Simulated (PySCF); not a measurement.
**One shape, several levels: FH3Si (SMILES [H][Si]([H])([H])F)**

We compute a comparison of 6 runs (PBE0/STO-6G, RPA/STO-6G, RPA@PBE/STO-6G, MP2/STO-6G, UMP2/STO-6G, CISD/STO-6G) of FH3Si. The job is set up through a Python script.

The results are computed with PySCF 2.14.0.

## (1) Starting point

FH3Si: 5 atoms, total charge 0, spin state singlet. SMILES: `[H][Si]([H])([H])F`. The shape was changed from the relaxed one by the stated rule. At this shape the atoms don't form one bonded unit as the SMILES string has it.

Bond lengths: Si1–F2 1.606 Å, Si1–H3 1.454 Å, Si1–H4 1.454 Å. Angles: F2–Si1–H3 105.1°, F2–Si1–H4 105.2°, H3–Si1–H4 113.4°.

## (2) A single-point energy at PBE0/STO-6G (run 1)

calc.py reads:

```python
from pyscf import gto, dft

system = gto.M(
    atom='''
Si       0.839822       1.457054       0.373440
F        0.851382       1.436704       1.979010
H        2.240792       1.466874      -0.015190
H        0.131242       2.674764       0.013650
H       -0.701150      -1.212020      -0.482790
''',
    basis='sto-6g',
    verbose=3,
    max_memory=1860,
)

calc0 = dft.RKS(system, xc='pbe0')
calc0.grids.level = 5
calc0.conv_tol = 1e-10
calc0.kernel()
if not calc0.converged:
    calc0 = calc0.newton().run(calc0.mo_coeff, calc0.mo_occ)

e_final = calc0.e_tot
print('E(%s) = %.9f' % ('PBE0', e_final))
```

On the command line:

```console
$ OMP_NUM_THREADS=1 python calc.py
```

Standard output:

```text
converged SCF energy = -389.111664991021
E(PBE0) = -389.111664991
```

Wall time 6.6 s (1 thread of AMD EPYC 7R43 (Zen 3), shared host); peak memory 0.18 GiB.

## (3) The energy at RPA/STO-6G (run 2)

calc.py reads:

```python
from pyscf import gto
from pyscf.gw.rpa import RPA

mol = gto.M(
    atom='''
Si       0.839822       1.457054       0.373440
F        0.851382       1.436704       1.979010
H        2.240792       1.466874      -0.015190
H        0.131242       2.674764       0.013650
H       -0.701150      -1.212020      -0.482790
''',
    basis='sto-6g',
    max_memory=1860,
    verbose=3,
    spin=0,
    charge=0,
)

myscf = mol.RHF()
myscf.conv_tol = 1e-10
myscf.kernel()
if not myscf.converged:
    myscf = myscf.newton().run(myscf.mo_coeff, myscf.mo_occ)

rpa = RPA(myscf, frozen=6)
rpa.kernel()
e_exx = myscf.e_tot
etot = e_exx + rpa.e_corr
print('E(%s) = %.9f' % ('RPA', etot))
```

On the command line:

```console
$ OMP_NUM_THREADS=1 python calc.py
```

Standard output:

```text
converged SCF energy = -388.281993895372

WARN: Even tempered Gaussians are generated as DF auxbasis for  Si F H

E(RPA) = -388.428722085747  E_corr = -0.146963642528083  E_hf = -388.281758443219
E(RPA) = -388.428957538
```

Run time: 1.5 s. Hardware: 1 thread of AMD EPYC 7R43 (Zen 3), shared host; peak memory 0.12 GiB.

Run 3 isn't shown in full; the table further down has it.

## (4) A single-point energy at MP2/STO-6G (run 4)

input.xyz reads:

```xyz
5
FH3Si
Si     0.839822     1.457054     0.373440
F      0.851382     1.436704     1.979010
H      2.240792     1.466874    -0.015190
H      0.131242     2.674764     0.013650
H     -0.701150    -1.212020    -0.482790
```

run.py reads:

```python
from pyscf import gto, mp

molecule = gto.Mole()
molecule.atom = 'input.xyz'
molecule.basis = 'sto-6g'
molecule.verbose = 3
molecule.charge = 0
molecule.max_memory = 1860
molecule.build()

hf = molecule.RHF()
hf.conv_tol = 1e-10
hf.kernel()
if not hf.converged:
    hf = hf.newton().run(hf.mo_coeff, hf.mo_occ)

pt = mp.MP2(hf, frozen=6).run()
energy = pt.e_tot
print('E(%s) = %.9f' % ('MP2', energy))
```

On the command line:

```console
$ OMP_NUM_THREADS=1 python run.py
```

Standard output:

```text
converged SCF energy = -388.281993895372
E(RMP2) = -388.428454964215  E_corr = -0.146461068842833
E(SCS-RMP2) = -388.451403487006  E_corr = -0.169409591633772
E(MP2) = -388.428454964
```

Wall time 1.4 s (1 thread of AMD EPYC 7R43 (Zen 3), shared host); peak memory 0.11 GiB.

Run 5 isn't shown in full; the table further down has it.

## (5) The energy at CISD/STO-6G (run 6)

input.py reads:

```python
from pyscf import gto, ci

mol = gto.Mole()
mol.atom = '''
Si   0.839822   1.457054   0.373440
F    0.851382   1.436704   1.979010
H    2.240792   1.466874  -0.015190
H    0.131242   2.674764   0.013650
H   -0.701150  -1.212020  -0.482790
'''
mol.basis = 'sto-6g'
mol.max_memory = 1860
mol.verbose = 3
mol.charge = 0
mol.build()

hf = mol.RHF()
hf.conv_tol = 1e-10
hf.kernel()
if not hf.converged:
    hf = hf.newton().run(hf.mo_coeff, hf.mo_occ)

cisd = ci.CISD(hf, frozen=6)
cisd.kernel()
e_tot = cisd.e_tot
print('E = %.10f Eh' % e_tot)
```

On the command line:

```console
$ OMP_NUM_THREADS=1 python input.py
```

Standard output:

```text
converged SCF energy = -388.281993895372
E(RCISD) = -388.4829627271425  E_corr = -0.200968831770671
E = -388.4829627271 Eh
```

It took 1.4 s on 1 thread of AMD EPYC 7R43 (Zen 3), shared host; peak memory 0.11 GiB.

## (6) All runs side by side

```
run           level  integration grid  frozen core orbitals  follow instability  energy (Eh)  dipole moment (D) of the reference  HOMO energy (eV)  LUMO energy (eV)  wall time
  1     PBE0/STO-6G                 5                     –                   –  -389.111665                                1.64             -2.88             -0.44      6.6 s
  2      RPA/STO-6G                 –                     6                   –  -388.428958                                1.91             -4.42              2.11      1.5 s
  3  RPA@PBE/STO-6G                 5                     6                   –  -388.527547                                1.74             -2.04             -0.91      8.1 s
  4      MP2/STO-6G                 –                     6                   –  -388.428455                                1.91             -4.42              2.11      1.4 s
  5     UMP2/STO-6G                 –                     6                 yes  -388.489019                                1.58             -6.75              5.93      1.8 s
  6     CISD/STO-6G                 –                     6                   –  -388.482963                                1.91             -4.42              2.11      1.4 s
```

## (7) Results

```
                                          quantity          value
                               run 6: total energy  -388.48296 Eh
       run 6: dipole moment (Hartree–Fock density)         1.91 D
        run 6: HOMO energy (Hartree–Fock orbitals)       -4.42 eV
        run 6: LUMO energy (Hartree–Fock orbitals)        2.11 eV
      run 6: HOMO–LUMO gap (Hartree–Fock orbitals)        6.53 eV
run 6: correlation energy (6 core orbitals frozen)     -201.0 mEh
```

What this shows: Spin contamination: run 5 ⟨S²⟩ = 0.99. All runs together took 21 s, the longest 8.1 s.
